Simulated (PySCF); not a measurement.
**triplet C5H7N: levels of theory compared**

Aim: a comparison of 6 runs (UHF/3-21G, U-wB97X/cc-pVDZ, UCAM-B3LYP/cc-pVDZ, UM06-2X/cc-pVDZ, UM06-L/cc-pVDZ, USCS-MP2/cc-pVDZ) of triplet C5H7N. The job is set up through a Python script.

The calculation is run with PySCF 2.14.0.

1 further run of the same task is left out (set aside as unsound or not needed).

### Step 1. The molecule

The species is C5H7N (13 atoms), meant as a triplet with charge 0. As SMILES of the parent species, `Cc1cc[nH]c1`. The shape is that of a GFN2-xTB optimisation. That shape belongs to the parent species and isn't relaxed for this state.

Bond lengths: C1–C2 1.491 Å, C2–C3 1.415 Å, C3–C4 1.367 Å, C4–N5 1.358 Å, C2–C6 1.370 Å, N5–C6 1.361 Å, C1–H7 1.090 Å, C1–H8 1.089 Å, C1–H9 1.088 Å, C3–H10 1.072 Å, C4–H11 1.072 Å, N5–H12 1.006 Å, C6–H13 1.072 Å. Some angles: C1–C2–C3 126.3°, C1–C2–C6 127.2°, C3–C2–C6 106.5°, C2–C3–C4 107.6°, C3–C4–N5 108.2°, C4–N5–C6 109.2°, C2–C6–N5 108.6°, C2–C1–H7 110.5°, C2–C1–H8 110.5°, C2–C1–H9 110.5°.

### Step 2. The energy at UHF/3-21G (run 1)

File start.xyz:

```xyz
13
C5H7N
C     -0.453810    -0.686350     1.761550
C     -0.111180    -0.153220     0.411530
C      0.531510    -0.862890    -0.629760
C      0.660050    -0.011210    -1.690790
N      0.124240     1.186140    -1.339720
C     -0.346940     1.109250    -0.065020
H      0.450610    -0.953110     2.308170
H     -1.066580    -1.582820     1.673640
H     -1.001460     0.057010     2.336610
H      0.856730    -1.883780    -0.589100
H      1.089860    -0.169220    -2.660480
H      0.079630     2.000600    -1.927680
H     -0.812660     1.949610     0.411040
```

File run.py:

```python
from pyscf import gto, scf

mol = gto.M(
    atom='start.xyz',
    basis='3-21g',
    spin=2,
    verbose=4,
    max_memory=1860,
)

mf = scf.UHF(mol)
mf.conv_tol = 1e-10
mf.kernel()
if not mf.converged:
    mf = mf.newton().run(mf.mo_coeff, mf.mo_occ)

e_final = mf.e_tot
print('E(%s) = %.9f' % ('HF', e_final))
```

Launch:

```sh
$ OMP_NUM_THREADS=1 python run.py
```

Standard output:

```text
PySCF version 2.14.0

[... 48 lines left out ...]
WARN: HOMO 0.119125476358367 >= LUMO -0.1809038345812
[... 74 lines left out ...]
converged SCF energy = -246.315731378664  <S^2> = 2.0173137  2S+1 = 3.0115203
E(HF) = -246.315731379
```

It took 1.2 s on 1 thread of Arm Neoverse V2, shared host; peak memory 0.12 GiB.

### Step 3. A single-point energy at U-wB97X/cc-pVDZ (run 2)

File job.py:

```python
from pyscf import gto, dft

mol = gto.Mole()
mol.atom = '''
C     -0.857577    -1.297014     3.328847
C     -0.210100    -0.289544     0.777679
C      1.004408    -1.630626    -1.190074
C      1.247314    -0.021184    -3.195130
N      0.234780     2.241480    -2.531704
C     -0.655622     2.096179    -0.122870
H      0.851529    -1.801117     4.361809
H     -2.015544    -2.991096     3.162721
H     -1.892485     0.107733     4.415553
H      1.618985    -3.559828    -1.113238
H      2.059537    -0.319779    -5.027579
H      0.150479     3.780586    -3.642787
H     -1.535705     3.684229     0.776753
'''
mol.basis = 'cc-pvdz'
mol.spin = 2
mol.max_memory = 1860
mol.charge = 0
mol.verbose = 3
mol.unit = 'bohr'
mol.build()

mf = dft.UKS(mol)
mf.xc = 'wb97x'
mf.conv_tol = 1e-10
mf.grids.level = 5
mf.kernel()
if not mf.converged:
    mf = mf.newton().run(mf.mo_coeff, mf.mo_occ)

e_final = mf.e_tot
print('E(%s) = %.9f' % ('WB97X', e_final))
```

Launch:

```sh
$ OMP_NUM_THREADS=1 python job.py
```

Standard output:

```text
WARN: HOMO 0.0278857926455891 >= LUMO -0.226109216635804

converged SCF energy = -249.263762647769  <S^2> = 2.0169101  2S+1 = 3.0112523
E(WB97X) = -249.263762648
```

Wall time 3.1 min (1 thread of Arm Neoverse V2, shared host); peak memory 0.69 GiB.

Run 3 isn't shown in full; the table further down has it.

### Step 4. The energy at UM06-2X/cc-pVDZ (run 4)

File input.py:

```python
from pyscf import gto, dft

mol = gto.Mole()
mol.atom = '''
C       -0.453810      -0.686350       1.761550
C       -0.111180      -0.153220       0.411530
C        0.531510      -0.862890      -0.629760
C        0.660050      -0.011210      -1.690790
N        0.124240       1.186140      -1.339720
C       -0.346940       1.109250      -0.065020
H        0.450610      -0.953110       2.308170
H       -1.066580      -1.582820       1.673640
H       -1.001460       0.057010       2.336610
H        0.856730      -1.883780      -0.589100
H        1.089860      -0.169220      -2.660480
H        0.079630       2.000600      -1.927680
H       -0.812660       1.949610       0.411040
'''
mol.verbose = 4
mol.basis = 'cc-pvdz'
mol.spin = 2
mol.max_memory = 1860
mol.build()

ks = dft.UKS(mol)
ks.xc = 'm06-2x'
ks.conv_tol = 1e-10
ks.grids.level = 5
ks.kernel()
if not ks.converged:
    ks = ks.newton().run(ks.mo_coeff, ks.mo_occ)

etot = ks.e_tot
print('Final energy', etot)
```

Launch:

```sh
$ OMP_NUM_THREADS=1 python input.py
```

Standard output:

```text
PySCF version 2.14.0

[... 63 lines left out ...]
[... the frontier-level lines of each cycle are left out ...]
[... 23 lines left out ...]
[... 23 lines left out ...]
[... 23 lines left out ...]
[... 23 lines left out ...]
[... 1 line left out ...]
cycle= 17 E= -249.215452332767  delta_E= -1.09e-09  |g|= 5.73e-06  |ddm|= 0.000332


cycle= 18 E= -249.215452332848  delta_E= -8.1e-11  |g|= 2.7e-06  |ddm|= 4.92e-05


Extra cycle  E= -249.215452332858  delta_E= -9.95e-12  |g|= 3.15e-06  |ddm|= 1.08e-05
converged SCF energy = -249.215452332858  <S^2> = 2.0062373  2S+1 = 3.0041553
Final energy -249.21545233285786
```

Wall time 4.4 min (1 thread of Arm Neoverse V2, shared host); peak memory 0.75 GiB.

Run 5 isn't shown in full; the table further down has it.

### Step 5. A single-point energy at USCS-MP2/cc-pVDZ (run 6)

File input.py:

```python
from pyscf import gto, scf, mp

system = gto.M(
    atom='''
C   -0.453810  -0.686350   1.761550
C   -0.111180  -0.153220   0.411530
C    0.531510  -0.862890  -0.629760
C    0.660050  -0.011210  -1.690790
N    0.124240   1.186140  -1.339720
C   -0.346940   1.109250  -0.065020
H    0.450610  -0.953110   2.308170
H   -1.066580  -1.582820   1.673640
H   -1.001460   0.057010   2.336610
H    0.856730  -1.883780  -0.589100
H    1.089860  -0.169220  -2.660480
H    0.079630   2.000600  -1.927680
H   -0.812660   1.949610   0.411040
''',
    spin=2,
    verbose=4,
    charge=0,
    max_memory=1860,
    basis='cc-pvdz',
)

mf = scf.UHF(system)
mf.conv_tol = 1e-10
mf.kernel()
if not mf.converged:
    mf = mf.newton().run(mf.mo_coeff, mf.mo_occ)

pt = mp.MP2(mf, frozen=6).run()
etot = mf.e_tot + 1.2 * pt.e_corr_os + pt.e_corr_ss / 3
print(f'total energy: {etot:.8f} hartree')
```

Launch:

```sh
$ OMP_NUM_THREADS=1 python input.py
```

Standard output:

```text
PySCF version 2.14.0

[... 48 lines left out ...]
WARN: HOMO 0.106307449551744 >= LUMO -0.182515558486141
[... 78 lines left out ...]
converged SCF energy = -247.724642670315  <S^2> = 2.0195336  2S+1 = 3.0129942
[... 1 line left out ...]
******** <class 'pyscf.mp.ump2.UMP2'> ********
nocc = (np.int64(17), np.int64(15)), nmo = (113, 113)
frozen orbitals 6
E(UMP2) = -248.518061449933  E_corr = -0.793418779618391
E(SCS-UMP2) = -248.500681199847  E_corr = -0.776038529532332
E_corr(same-spin) = -0.203150776165081
E_corr(oppo-spin) = -0.59026800345331
total energy: -248.50068120 hartree
```

Wall time 9.6 s (1 thread of Arm Neoverse V2, shared host); peak memory 0.44 GiB.

### Step 6. Overview of the runs

| run | level | integration grid | frozen core orbitals | energy (Eh) | dipole moment (D) of the reference | HOMO energy (eV) | LUMO energy (eV) | wall time |
| --- | --- | --- | --- | --- | --- | --- | --- | --- |
| 1 | UHF/3-21G | – | – | -246.315731 | 0.73 | -3.55 | 1.54 | 1.2 s |
| 2 | U-wB97X/cc-pVDZ | 5 | – | -249.263763 | 0.94 | -3.26 | -0.81 | 3.1 min |
| 3 | UCAM-B3LYP/cc-pVDZ | 5 | – | -249.187317 | 0.96 | -2.33 | -1.78 | 3 min |
| 4 | UM06-2X/cc-pVDZ | 5 | – | -249.215452 | 1.01 | -2.01 | – | 4.4 min |
| 5 | UM06-L/cc-pVDZ | 5 | – | -249.297150 | 0.98 | -0.06 | – | 4.1 min |
| 6 | USCS-MP2/cc-pVDZ | – | 6 | -248.500681 | 0.86 | -3.65 | 1.50 | 9.6 s |

### Step 7. Summary of results

```
                                                         quantity          value
                                              run 6: total energy  -248.50068 Eh
                      run 6: dipole moment (Hartree–Fock density)         0.86 D
run 6: HOMO energy (Hartree–Fock orbitals) (highest over α and β)       -3.65 eV
 run 6: LUMO energy (Hartree–Fock orbitals) (lowest over α and β)        1.50 eV
               run 6: correlation energy (6 core orbitals frozen)     -776.0 mEh
                         run 6: ⟨S²⟩ of the reference determinant          2.020
```

**Reading.** Over runs 1, 2, 3, 4, 5 the dipole moment (its size) runs from 0.73 D (UHF/3-21G) to 1.01 D (UM06-2X/cc-pVDZ). The two ends differ in method and basis. Totals of different functionals can't be ranked against each other. All runs together took 15 min, the longest 4.4 min.
